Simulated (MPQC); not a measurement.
# quartet NS: a chain of runs

We compute a series of 13 runs (UBHLYP/3-21G, UBHLYP/6-31G, UBHLYP/6-31+G*, UBHLYP/6-31++G**, UBHLYP/6-311++G**, UBHLYP/6-311++G(2d,2p), UBHLYP/6-311++G(3df,3pd)) of NS. 

The results are computed with MPQC 2.3.1.

4 further runs of the same task are left out: 3 that didn't finish, 1 set aside as unsound or not needed.

## Step 1: Starting point

The species is NS (2 atoms), meant as a quartet with charge 0. As SMILES of the parent species, `[N]=S`. The coordinates come from a GFN2-xTB relaxation. That shape belongs to the parent species and isn't relaxed for this state.

Bond lengths: N1–S2 1.463 Å.

## Step 2: A single-point energy at UBHLYP/3-21G (run 1)

job.in reads:

```
% NS
molecule<Molecule>: (
   symmetry = c1
   unit = angstrom
   { atoms geometry } = {
      N  [ 0.000000       0.000000       0.000000 ]
      S  [ 0.000000       0.000000       1.463180 ]
   }
)
basis<GaussianBasisSet>: (
   name = "3-21G"
   molecule = $:molecule
   basisdir = "."
   puream = yes
)
mpqc: (
   checkpoint = no
   savestate = no
   restart = no
   do_energy = yes
   do_gradient = no
   optimize = no
   mole<UKS>: (
      molecule = $:molecule
      basis = $:basis
      total_charge = 0
      multiplicity = 4
      memory = 1000000000
      print_evals = yes
      print_npa = yes
      maxiter = 70
      value_accuracy = 1e-08
      functional<SumDenFunctional>: (
         a0 = 0.5
         coefs = [ 0.5 0.5 1 ]
         funcs: [ <SlaterXFunctional>: () <Becke88XFunctional>: () <LYPCFunctional>: () ]
      )
      integrator<RadialAngularIntegrator>: ( grid = fine )
      guess_wavefunction<HSOSHF>: (
         molecule = $:molecule
         total_charge = 0
         multiplicity = 4
         memory = 1000000000
         value_accuracy = 1e-3
         basis<GaussianBasisSet>: (
            name = "STO-3G"
            molecule = $:molecule
         )
         guess_wavefunction<ExtendedHuckelWfn>: (
            molecule = $:molecule
            total_charge = 0
            multiplicity = 4
            basis<GaussianBasisSet>: (
               name = "STO-3G"
               molecule = $:molecule
            )
         )
      )
   )
)
```

The basis set 3-21G is read from a file made from the Basis Set Exchange's data (not shown).

The run is started by

```bash
mpqc job.in > job.out
```

Output:

```text
MPQC: Massively Parallel Quantum Chemistry
                                   Version 2.3.1

  Using IntegralV3 by default for molecular integrals evaluation

      HSOSSCF::init: total charge = 0

      docc = [ 10 ]
      socc = [ 3 ]

  USCF::init: total charge = 0

  alpha = [ 13 ]
  beta  = [ 10 ]

  Molecular formula NS

  The following keywords in "job.in" were ignored:
    mpqc:mole:guess_wavefunction:guess_wavefunction:multiplicity

  MPQC options:
    matrixkit     = <ReplSCMatrixKit>
    restart       = no
    checkpoint    = no
    savestate     = no
    do_energy     = yes
    do_gradient   = no
    optimize      = no
    write_pdb     = no
    print_mole    = yes
    print_timings = yes

  SCF::compute: energy accuracy = 1.0000000e-08

  nuclear repulsion energy =   40.5061932831

  Projecting guess wavefunction into the present basis set

      SCF::compute: energy accuracy = 1.0000000e-03

      nuclear repulsion energy =   40.5061932831

      Using symmetric orthogonalization.
      n(basis):            14
      Maximum orthogonalization residual = 1.8161
      Minimum orthogonalization residual = 0.267659
      Using symmetric orthogonalization.
      n(basis):            14
      Maximum orthogonalization residual = 1.8161
      Minimum orthogonalization residual = 0.267659
      Using guess wavefunction as starting vector
          docc = [ 11]
          socc = [ 1]

      Beginning iterations.  Basis is STO-3G.
      iter     1 energy = -418.9990658260 delta = 6.12882e-01
      iter     2 energy = -445.8550170786 delta = 3.09370e-01
      iter     3 energy = -445.6291685243 delta = 2.76081e-01
      iter     4 energy = -446.6938731661 delta = 1.60115e-01
      iter     5 energy = -446.7077256016 delta = 1.97675e-02
      iter     6 energy = -446.7172238803 delta = 1.12888e-02
      iter     7 energy = -446.7271926079 delta = 2.55600e-02
      iter     8 energy = -446.7275696901 delta = 3.44590e-03
      iter     9 energy = -446.7276989332 delta = 3.49101e-03
      iter    10 energy = -446.7277189967 delta = 1.25351e-03

      HOMO is    13   A =   0.004439
      LUMO is    14   A =   0.689218

      total scf energy = -446.7277189967

      Projecting the guess density.

        The number of electrons in the guess density = 23
        Using symmetric orthogonalization.
        n(basis):            22
        Maximum orthogonalization residual = 2.98693
        Minimum orthogonalization residual = 0.057572
        The number of electrons in the projected density = 22.925

      Projecting the guess density.

        The number of electrons in the guess density = 23
        The number of electrons in the projected density = 22.925

  Beginning iterations.  Basis is 3-21G.
  Integrated electron density error = 0.000198514172
  iter     1 energy = -450.1494052090 delta = 3.78005e-01
  Integrated electron density error = 0.000461253192
  iter     2 energy = -450.3784898050 delta = 6.77783e-02
  Integrated electron density error = 0.000473171806
  iter     3 energy = -450.3876926121 delta = 1.31923e-02
  Integrated electron density error = -0.000096874059
  iter     4 energy = -450.3885360972 delta = 3.94022e-03
  Integrated electron density error = -0.000096386938
  iter     5 energy = -450.3886584628 delta = 1.33408e-03
  Integrated electron density error = -0.000004586492
  iter     6 energy = -450.3887223689 delta = 4.28425e-04
  Integrated electron density error = -0.000004585723
  iter     7 energy = -450.3887251706 delta = 1.60036e-04
  Integrated electron density error = -0.000000951312
  iter     8 energy = -450.3887263933 delta = 9.33707e-05
  Integrated electron density error = -0.000000951420
  iter     9 energy = -450.3887265831 delta = 4.94006e-05
  Integrated electron density error = -0.000000951335
  iter    10 energy = -450.3887266691 delta = 2.07803e-05
  Integrated electron density error = -0.000000951256
  iter    11 energy = -450.3887237472 delta = 1.70812e-05
  Integrated electron density error = -0.000000951152
  iter    12 energy = -450.3887237558 delta = 5.22352e-06
  Integrated electron density error = -0.000000951154
  iter    13 energy = -450.3887237724 delta = 4.90020e-06
  Integrated electron density error = -0.000000951149
  iter    14 energy = -450.3887237740 delta = 2.29065e-06
  Integrated electron density error = -0.000000951140
  iter    15 energy = -450.3887237743 delta = 2.33652e-06
  Integrated electron density error = -0.000000951139
  iter    16 energy = -450.3887237014 delta = 2.49159e-06
  Integrated electron density error = -0.000000951127
  iter    17 energy = -450.3887237015 delta = 2.33317e-07
  Integrated electron density error = -0.000000951128
  iter    18 energy = -450.3887237016 delta = 1.31713e-07
  Integrated electron density error = -0.000000951128
  iter    19 energy = -450.3887237016 delta = 1.15315e-07
  Integrated electron density error = -0.000000951129
  iter    20 energy = -450.3887237016 delta = 4.64882e-08
  Integrated electron density error = -0.000000951129
  iter    21 energy = -450.3887237567 delta = 3.16022e-08

  <S^2>exact = 3.750000
  <S^2>      = 3.756205

  total scf energy = -450.3887237567
Value of the MolecularEnergy: -450.3887237567

  Unrestricted Kohn-Sham (UKS) Parameters:
    Function Parameters:
      value_accuracy    = 7.689795e-09 (1.000000e-08) (computed)
      gradient_accuracy = 0.000000e+00 (1.000000e-06)
      hessian_accuracy  = 0.000000e+00 (1.000000e-04)

    Molecule:
      Molecular formula: NS
      molecule<Molecule>: (
        symmetry = c1
        unit = "angstrom"
        {  n atoms                        geometry                     }={
           1     N [    0.0000000000     0.0000000000     0.0000000000]
           2     S [    0.0000000000     0.0000000000     1.4631800000]
        }
      )
      Atomic Masses:
         14.00307   31.97207

    Electronic basis:
      GaussianBasisSet:
        nbasis = 22
        nshell = 12
        nprim  = 24
        name = "3-21G"
    Natural Population Analysis:
       n   atom    charge     ne(S)     ne(P)
        1    N   -0.211413  3.527120  3.684292
        2    S    0.211413  5.796158  9.992430

    SCF Parameters:
      maxiter = 70
      density_reset_frequency = 10
      level_shift = 0.250000

    UnrestrictedSCF Parameters:
      charge = 0
      nalpha = 13
      nbeta = 10
      alpha = [ 13 ]
      beta  = [ 10 ]

    Functional:
      Sum of Functionals:
        +0.5000000000000000 Hartree-Fock Exchange
        +0.5000000000000000
          Object of type SlaterXFunctional
        +0.5000000000000000
          Object of type Becke88XFunctional
        +1.0000000000000000
          Object of type LYPCFunctional
    Integrator:
      RadialAngularIntegrator:
        Pruned fine grid employed
                          CPU Wall
mpqc:                    1.30 1.30
  NAO:                   0.00 0.00
  calc:                  1.29 1.29
    vector:              1.29 1.29
      density:           0.00 0.00
      evals:             0.00 0.00
      extrap:            0.00 0.00
      fock:              1.26 1.26
        integrate:       1.22 1.22
      vector:            0.01 0.01
        density:         0.00 0.00
        evals:           0.00 0.00
        extrap:          0.00 0.00
        fock:            0.00 0.00
  input:                 0.01 0.01
```

Wall time 1.4 s (1 thread of Arm Neoverse V2, shared host); peak memory 0.17 GiB.

## Step 3: The doublet: the energy at UBHLYP/6-31G (run 2)

Changes to job.in since step 2:

```diff
@@ -10,3 +10,3 @@
 basis<GaussianBasisSet>: (
-   name = "3-21G"
+   name = "6-31G"
    molecule = $:molecule
@@ -26,3 +26,3 @@
       total_charge = 0
-      multiplicity = 4
+      multiplicity = 2
       memory = 1000000000
@@ -41,3 +41,3 @@
          total_charge = 0
-         multiplicity = 4
+         multiplicity = 2
          memory = 1000000000
@@ -51,3 +51,3 @@
             total_charge = 0
-            multiplicity = 4
+            multiplicity = 2
             basis<GaussianBasisSet>: (
```

The basis set 6-31G is read from a file made from the Basis Set Exchange's data (not shown).

The run is started by

```bash
mpqc job.in > job.out
```

Output:

```text
MPQC: Massively Parallel Quantum Chemistry
                                   Version 2.3.1

  Using IntegralV3 by default for molecular integrals evaluation

      HSOSSCF::init: total charge = 0

      docc = [ 11 ]
      socc = [ 1 ]

  USCF::init: total charge = 0

  alpha = [ 12 ]
  beta  = [ 11 ]

  Molecular formula NS

  The following keywords in "job.in" were ignored:
    mpqc:mole:guess_wavefunction:guess_wavefunction:multiplicity

  MPQC options:
    matrixkit     = <ReplSCMatrixKit>
    restart       = no
    checkpoint    = no
    savestate     = no
    do_energy     = yes
    do_gradient   = no
    optimize      = no
    write_pdb     = no
    print_mole    = yes
    print_timings = yes

  SCF::compute: energy accuracy = 1.0000000e-08

  nuclear repulsion energy =   40.5061932831

  Projecting guess wavefunction into the present basis set

      SCF::compute: energy accuracy = 1.0000000e-03

      nuclear repulsion energy =   40.5061932831

      Using symmetric orthogonalization.
      n(basis):            14
      Maximum orthogonalization residual = 1.8161
      Minimum orthogonalization residual = 0.267659
      Using symmetric orthogonalization.
      n(basis):            14
      Maximum orthogonalization residual = 1.8161
      Minimum orthogonalization residual = 0.267659
      Using guess wavefunction as starting vector
          docc = [ 11]
          socc = [ 1]

      Beginning iterations.  Basis is STO-3G.
      iter     1 energy = -395.8663195432 delta = 6.30959e-01
      iter     2 energy = -445.7575580170 delta = 4.43180e-01
      iter     3 energy = -446.2866324900 delta = 3.21729e-01
      iter     4 energy = -446.8045321526 delta = 1.17201e-01
      iter     5 energy = -446.8179362260 delta = 2.12076e-02
      iter     6 energy = -446.8204564588 delta = 1.15650e-02
      iter     7 energy = -446.8229280092 delta = 1.19250e-02
      iter     8 energy = -446.8240118302 delta = 8.64148e-03
      iter     9 energy = -446.8244045877 delta = 7.56419e-03
      iter    10 energy = -446.8245135225 delta = 1.99045e-03
      iter    11 energy = -446.8245280845 delta = 1.50248e-03

      HOMO is    12   A =   0.001140
      LUMO is    13   A =   0.209493

      total scf energy = -446.8245280845

      Projecting the guess density.

        The number of electrons in the guess density = 23
        Using symmetric orthogonalization.
        n(basis):            22
        Maximum orthogonalization residual = 3.16367
        Minimum orthogonalization residual = 0.0350205
        The number of electrons in the projected density = 22.9442

      Projecting the guess density.

        The number of electrons in the guess density = 23
        The number of electrons in the projected density = 22.9442

  Beginning iterations.  Basis is 6-31G.
  Integrated electron density error = 0.000069999787
  iter     1 energy = -452.5246553235 delta = 3.93804e-01
  Integrated electron density error = 0.000001870304
  iter     2 energy = -452.7133085986 delta = 6.40102e-02
  Integrated electron density error = -0.000014822022
  iter     3 energy = -452.7211919955 delta = 1.41241e-02
  Integrated electron density error = 0.000035305144
  iter     4 energy = -452.7218451519 delta = 6.03179e-03
  Integrated electron density error = 0.000036038101
  iter     5 energy = -452.7223483527 delta = 2.17686e-03
  Integrated electron density error = 0.000001866333
  iter     6 energy = -452.7224442505 delta = 7.96585e-04
  Integrated electron density error = 0.000001874727
  iter     7 energy = -452.7224899787 delta = 4.05297e-04
  Integrated electron density error = 0.000001878679
  iter     8 energy = -452.7225193554 delta = 2.72100e-04
  Integrated electron density error = 0.000001880455
  iter     9 energy = -452.7225396753 delta = 1.82206e-04
  Integrated electron density error = 0.000001881157
  iter    10 energy = -452.7225535019 delta = 1.34601e-04
  Integrated electron density error = -0.000000215676
  iter    11 energy = -452.7225607208 delta = 5.66581e-05
  Integrated electron density error = -0.000000215427
  iter    12 energy = -452.7225637438 delta = 2.17401e-05
  Integrated electron density error = -0.000000215410
  iter    13 energy = -452.7225667879 delta = 1.22172e-05
  Integrated electron density error = -0.000000215431
  iter    14 energy = -452.7225691429 delta = 1.32375e-05
  Integrated electron density error = -0.000000215478
  iter    15 energy = -452.7225711007 delta = 1.77609e-05
  Integrated electron density error = -0.000000215682
  iter    16 energy = -452.7225737990 delta = 3.34194e-05
  Integrated electron density error = -0.000000215516
  iter    17 energy = -452.7225747043 delta = 1.55832e-05
  Integrated electron density error = -0.000000215544
  iter    18 energy = -452.7225756171 delta = 2.13432e-05
  Integrated electron density error = -0.000000215552
  iter    19 energy = -452.7225759699 delta = 1.74730e-05
  Integrated electron density error = -0.000000215519
  iter    20 energy = -452.7225760411 delta = 8.95341e-06
  Integrated electron density error = -0.000000215514
  iter    21 energy = -452.7225760535 delta = 3.27928e-06
  Integrated electron density error = -0.000000215500
  iter    22 energy = -452.7225760552 delta = 1.05375e-06
  Integrated electron density error = -0.000000215503
  iter    23 energy = -452.7225760561 delta = 1.32281e-06
  Integrated electron density error = -0.000000215490
  iter    24 energy = -452.7225760561 delta = 2.63897e-07
  Integrated electron density error = -0.000000215488
  iter    25 energy = -452.7225760561 delta = 8.45258e-08
  Integrated electron density error = -0.000000215488
  iter    26 energy = -452.7225760561 delta = 3.40754e-08
  Integrated electron density error = -0.000000215488
  iter    27 energy = -452.7225760561 delta = 1.62580e-08
  Integrated electron density error = -0.000000215488
  iter    28 energy = -452.7225760561 delta = 1.36765e-08

  <S^2>exact = 0.750000
  <S^2>      = 0.762891

  total scf energy = -452.7225760561
Value of the MolecularEnergy: -452.7225760561

  Unrestricted Kohn-Sham (UKS) Parameters:
    Function Parameters:
      value_accuracy    = 5.318435e-09 (1.000000e-08) (computed)
      gradient_accuracy = 0.000000e+00 (1.000000e-06)
      hessian_accuracy  = 0.000000e+00 (1.000000e-04)

    Molecule:
      Molecular formula: NS
      molecule<Molecule>: (
        symmetry = c1
        unit = "angstrom"
        {  n atoms                        geometry                     }={
           1     N [    0.0000000000     0.0000000000     0.0000000000]
           2     S [    0.0000000000     0.0000000000     1.4631800000]
        }
      )
      Atomic Masses:
         14.00307   31.97207

    Electronic basis:
      GaussianBasisSet:
        nbasis = 22
        nshell = 12
        nprim  = 40
        name = "6-31G"
    Natural Population Analysis:
       n   atom    charge     ne(S)     ne(P)
        1    N   -0.425918  3.791643  3.634275
        2    S    0.425918  5.806121  9.767962

    SCF Parameters:
      maxiter = 70
      density_reset_frequency = 10
      level_shift = 0.250000

    UnrestrictedSCF Parameters:
      charge = 0
      nalpha = 12
      nbeta = 11
      alpha = [ 12 ]
      beta  = [ 11 ]

    Functional:
      Sum of Functionals:
        +0.5000000000000000 Hartree-Fock Exchange
        +0.5000000000000000
          Object of type SlaterXFunctional
        +0.5000000000000000
          Object of type Becke88XFunctional
        +1.0000000000000000
          Object of type LYPCFunctional
    Integrator:
      RadialAngularIntegrator:
        Pruned fine grid employed
                          CPU Wall
mpqc:                    1.94 1.94
  NAO:                   0.00 0.00
  calc:                  1.93 1.93
    vector:              1.93 1.93
      density:           0.00 0.00
      evals:             0.00 0.00
      extrap:            0.01 0.01
      fock:              1.89 1.89
        integrate:       1.82 1.82
      vector:            0.01 0.01
        density:         0.00 0.00
        evals:           0.00 0.00
        extrap:          0.00 0.00
        fock:            0.00 0.00
  input:                 0.01 0.01
```

It took 2 s on 1 thread of Arm Neoverse V2, shared host; peak memory 0.17 GiB.

Runs 3 to 12 aren't shown in full; the table further down has their settings and results.

(Part 1 of 2 ends here.)
